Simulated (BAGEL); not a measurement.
# SiHCl (SMILES [SiH]Cl): HF/STO-3G (density fitting with cc-pvqz-jkfit)

Aim: the vertical singlet–triplet gap of SiHCl at HF/STO-3G (density fitting with cc-pvqz-jkfit), from 2 runs. 

The calculation is run with BAGEL 1.2.2.

2 further runs of the same task are left out: 2 set aside as unsound or not needed.

### Step 1. Starting point

The species is SiHCl (3 atoms), meant as a singlet with charge 0. As SMILES, `[SiH]Cl`. The coordinates come from a PBE0-D4/def2-TZVP relaxation.

Bond lengths: Si1–Cl2 2.077 Å, Si1–H3 1.529 Å. Angles: Cl2–Si1–H3 94.7°.

### Step 2. The energy at HF/STO-3G (density fitting with cc-pvqz-jkfit)

Input file hf.json:

```json
{ "bagel" : [

{
  "title" : "molecule",
  "basis" : "sto-3g",
  "df_basis" : "cc-pvqz-jkfit",
  "angstrom" : true,
  "geometry" : [
    { "atom" : "Si", "xyz" : [      -0.548300,       0.570970,      -0.233910 ] },
    { "atom" : "Cl", "xyz" : [       1.275420,       0.352820,       0.736230 ] },
    { "atom" : "H", "xyz" : [      -0.727130,      -0.923790,      -0.502320 ] }
  ]
},

{
  "title" : "hf"
},

{
  "title" : "print",
  "file" : "orbitals.molden",
  "orbitals" : true
}

]}
```

Run with:

```console
$ BAGEL_NUM_THREADS=1 BAGEL hf.json > hf.out
```

Output:

```text
* using 1 threads per process

  ===============================================================
  ===============================================================

  *** Geometry ***

  { "atom" : "Si", "xyz" : [     -1.036137,      1.078977,     -0.442026 ] },
  { "atom" : "Cl", "xyz" : [      2.410194,      0.666733,      1.391273 ] },
  { "atom" : "H", "xyz" : [     -1.374077,     -1.745710,     -0.949247 ] },

  Number of auxiliary basis functions:      347

  Since a DF basis is specified, we compute 2- and 3-index integrals:
    o Being stored without compression. Storage requirement is 0.001 GB

  Number of basis functions:       19
  Number of electrons      :       32

    * METHOD: MOLECULE                             0.10

  *** RHF ***

  === Nuclear Repulsion ===
    68.8355159980

      * DIIS with orbital gradients will be used.

  === RHF iteration (sto-3g) ===
      0       -740.72358466          0.01189839           0.01
      1       -740.75596182          0.00157206           0.01
      2       -740.75638913          0.00039350           0.01
      3       -740.75645490          0.00010747           0.01
      4       -740.75645965          0.00001859           0.01
      5       -740.75645977          0.00000236           0.01
      6       -740.75645977          0.00000068           0.01
      7       -740.75645977          0.00000008           0.01
      8       -740.75645977          0.00000002           0.01
      9       -740.75645977          0.00000000           0.01
    * SCF iteration converged.

    * Permanent dipole moment:
           (    1.026642,    -0.075037,     0.551589) a.u.

    * METHOD: HF                                   0.15

    * METHOD: PRINT                                0.00

  ===============================================================
```

Wall time 2.2 s (1 thread of Intel Xeon 6975P-C (Granite Rapids), shared host); peak memory 0.14 GiB.

### Step 3. The triplet, same level

Input file input.json:

```json
{ "bagel" : [

{
  "title" : "molecule",
  "basis" : "sto-3g",
  "df_basis" : "cc-pvqz-jkfit",
  "angstrom" : "true",
  "geometry" : [
    { "atom" : "Si", "xyz" : [      -0.548300,       0.570970,      -0.233910 ] },
    { "atom" : "Cl", "xyz" : [       1.275420,       0.352820,       0.736230 ] },
    { "atom" : "H", "xyz" : [      -0.727130,      -0.923790,      -0.502320 ] }
  ]
},

{
  "title" : "uhf",
  "nopen" : 2
},

{
  "title" : "print",
  "file" : "orbitals.molden",
  "orbitals" : "true"
}

]}
```

Run with:

```console
$ BAGEL_NUM_THREADS=1 BAGEL input.json > input.out
```

Output:

```text
* using 1 threads per process

  ===============================================================
  ===============================================================

  *** Geometry ***

  { "atom" : "Si", "xyz" : [     -1.036137,      1.078977,     -0.442026 ] },
  { "atom" : "Cl", "xyz" : [      2.410194,      0.666733,      1.391273 ] },
  { "atom" : "H", "xyz" : [     -1.374077,     -1.745710,     -0.949247 ] },

  Number of auxiliary basis functions:      347

  Since a DF basis is specified, we compute 2- and 3-index integrals:
    o Being stored without compression. Storage requirement is 0.001 GB

  Number of basis functions:       19
  Number of electrons      :       32

    * METHOD: MOLECULE                             0.06

  *** Open-shell HF ***

  === Nuclear Repulsion ===
    68.8355159980

      * DIIS with orbital gradients will be used.

  === UHF iteration (sto-3g) ===
      0       -740.66876926          0.01745622           0.01
      1       -740.69389171          0.00475063           0.01
      2       -740.69683939          0.00271412           0.01
      3       -740.69830192          0.00073674           0.01
      4       -740.69857400          0.00027361           0.01
      5       -740.69868776          0.00012229           0.01
      6       -740.69871962          0.00004504           0.01
      7       -740.69872146          0.00001228           0.01
      8       -740.69872166          0.00000574           0.01
      9       -740.69872177          0.00000120           0.01
     10       -740.69872178          0.00000021           0.01
     11       -740.69872178          0.00000005           0.01
     12       -740.69872178          0.00000001           0.01
     13       -740.69872178          0.00000000           0.01
    * SCF iteration converged.

    * S^2 (UHF) is 2.0029

    * Permanent dipole moment:
           (    1.324348,    -0.516437,     0.663578) a.u.

    * METHOD: UHF                                  0.23

    * METHOD: PRINT                                0.00

  ===============================================================
```

Wall time 2.4 s (1 thread of Intel Xeon 6975P-C (Granite Rapids), shared host); peak memory 0.14 GiB.

### Step 4. What came out

At HF/STO-3G (density fitting with cc-pvqz-jkfit):

| quantity | value |
| --- | --- |
| singlet: total energy | -740.75646 Eh |
| singlet: dipole moment | 2.97 D |
| singlet: HOMO energy | -7.31 eV |
| singlet: LUMO energy | 4.76 eV |
| singlet: HOMO–LUMO gap | 12.07 eV |
| triplet: total energy | -740.69872 Eh |
| triplet: dipole moment | 3.99 D |
| triplet: ⟨S²⟩ | 2.003 |
| vertical energy of the triplet above the singlet | 1.571 eV |

In words: At this shape the triplet lies 1.57 eV (152 kJ/mol) above the singlet. In a minimal basis such a difference can be off by several eV, whatever the method.
